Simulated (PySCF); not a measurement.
Cards and structures have been mixed up. Pair them.

Structures:
1. `N#CC=O` (C2HNO)
2. `CC(C)(F)Cl` (C3H6ClF)
3. `C=C[C@H](C#N)C1=CSN=C1` (C7H6N2S)
4. `PBCl` (BClH3P)
5. `C[N+]#[C-]->[Cu][F]` (C2H3CuFN)

Card P (geometry PBE0-D3(BJ)/def2-SVP):
* Rotational constants A, B, C: 34.193, 2.894, 2.710 GHz
* Static isotropic polarisability (PBE0/def2-SVPD): 57.5 au
* Dipole moment (PBE0/def2-SVPD): 1.09 D
* Lowest singlet excitation (TDDFT PBE0/def2-SVPD): 4.65 eV (267 nm, f = 0.049)
* Vertical ionisation energy (ΔSCF PBE0/def2-SVPD): 9.80 eV
* HOMO energy (PBE0/def2-SVPD): -7.66 eV
* Isotropic shieldings of nuclei other than C and H, by class (GIAO PBE0/pcSseg-1): 17 (1 B), 481 (1 P), 624 (1 Cl) ppm

Card Q (geometry PBE0-D3(BJ)/def2-SVP):
- Rotational constants A, B, C: 156.367, 1.140, 1.140 GHz
- Static isotropic polarisability (wB97X-D/def2-SVPD): 53.7 au
- Lowest triplet excitation (Tamm–Dancoff) (TDA wB97X-D/def2-SVPD): 4.33 eV
- Lowest singlet excitation (TDDFT wB97X-D/def2-SVPD): 4.63 eV (268 nm, f = 0.073 summed over 2 states within 0.01 eV)
- Core binding energies (ΔSCF SCAN, pcX-2 on the ionised atom (unc-x2c-TZVPall on a metal), pcseg-1 elsewhere, spin-free X2C, 2p3/2 from a spin–orbit splitting computed afterwards within the 2p shell): C1s 292.9, C1s 293.9, N1s 406.9, F1s 688.6, Cu2p3/2 938.6 eV
- HOMO energy (wB97X-D/def2-SVPD): -9.10 eV
- Dipole moment (wB97X-D/def2-SVPD): 9.99 D

Card R (geometry PBE0-D3(BJ)/def2-SVP):
* Rotational constants A, B, C: 66.637, 5.029, 4.676 GHz
* Static isotropic polarisability (CAM-B3LYP/def2-SVPD): 30.9 au
* Dipole moment (CAM-B3LYP/def2-SVPD): 2.54 D
* Vertical ionisation energy (ΔSCF CAM-B3LYP/def2-SVPD): 12.01 eV
* Lowest singlet excitation (TDDFT CAM-B3LYP/def2-SVPD): 3.85 eV (322 nm, f = 0.001)

Card S (geometry PBE0-D3(BJ)/def2-SVP):
- Rotational constants A, B, C: 1.965, 0.808, 0.596 GHz
- Static isotropic polarisability (PBE0/def2-SVPD): 107.5 au
- Dipole moment (PBE0/def2-SVPD): 2.43 D
- HOMO energy (PBE0/def2-SVPD): -7.77 eV
- Lowest singlet excitation (TDDFT PBE0/def2-SVPD): 5.47 eV (226 nm, f = 0.170)
- Point group: C1

Card T (geometry PBE0-D3(BJ)/def2-SVP):
* Rotational constants A, B, C: 4.865, 3.156, 3.035 GHz
* Static isotropic polarisability (PBE0/def2-SVPD): 53.7 au
* Strongest line among the 10 lowest singlet transitions (TDDFT PBE0/def2-SVPD): S9 at 9.48 eV (131 nm, f = 0.146)
* Lowest singlet excitation (TDDFT PBE0/def2-SVPD): 7.32 eV (169 nm, f = 0.001)
* Point group: Cs
* Lowest triplet excitation (Tamm–Dancoff) (TDA PBE0/def2-SVPD): 6.58 eV

Each SMILES stands for a single optimised conformer of the isolated species, non-relativistic unless stated; the electronic structure was computed with PySCF and density fitting. Metal 2p energies of this one-determinant scheme are less reliable than its 1s energies. NMR classes are plain means over equivalent atoms (diastereotopic ones count apart unless rotation or inversion swaps them), as if these changed places fast.

Task: Which card belongs to which structure?

Result: P = 4, Q = 5, R = 1, S = 3, T = 2. What ties each card to its structure:
- 1 (card R), C2HNO, monoisotopic mass 55.0 u, 4 heavy atoms: an asymmetric top with C = 4.676 GHz, the highest such constant on the cards; polarisability 30.9 au for 28 electrons; dipole 2.54 D.
- 2 (card T), C3H6ClF, monoisotopic mass 96.0 u, 5 heavy atoms: an asymmetric top with C = 3.035 GHz; polarisability 53.7 au for 50 electrons.
- 3 (card S), C7H6N2S, monoisotopic mass 150.0 u, 10 heavy atoms: point group C1; an asymmetric top with C = 0.596 GHz, the lowest such constant on the cards; polarisability 107.5 au for 78 electrons; dipole 2.43 D.
- 4 (card P), BClH3P, monoisotopic mass 80.0 u, 3 heavy atoms: an asymmetric top with C = 2.710 GHz; polarisability 57.5 au for 40 electrons; dipole 1.09 D.
- 5 (card Q), C2H3CuFN, monoisotopic mass 123.0 u, 5 heavy atoms: core lines of C, Cu, F and N; a prolate symmetric top with C = 1.140 GHz; polarisability 53.7 au for 60 electrons; dipole 9.99 D.

Run times: 12 timed runs behind this (inputs of 5 to 16 atoms) took 3 s to 3.6 min of wall time each (median 36 s), on one thread of AMD EPYC or Arm Neoverse V1 (where recorded). Of these: PBE0/pcSseg-1 NMR shielding (6 atoms), 3 s; TDDFT CAM-B3LYP/def2-SVPD (5 atoms), 11 s; PBE0-D3(BJ)/def2-SVP geometry optimisation (5 runs, 5 to 16 atoms), 5.5 s to 3.6 min each; TDDFT PBE0/def2-SVPD (3 runs, 6 to 16 atoms), 15 to 91 s each; TDDFT wB97X-D/def2-SVPD (8 atoms), 50 s. The times give a sense of scale, and aren't a controlled comparison. Some hosts were shared with other jobs.
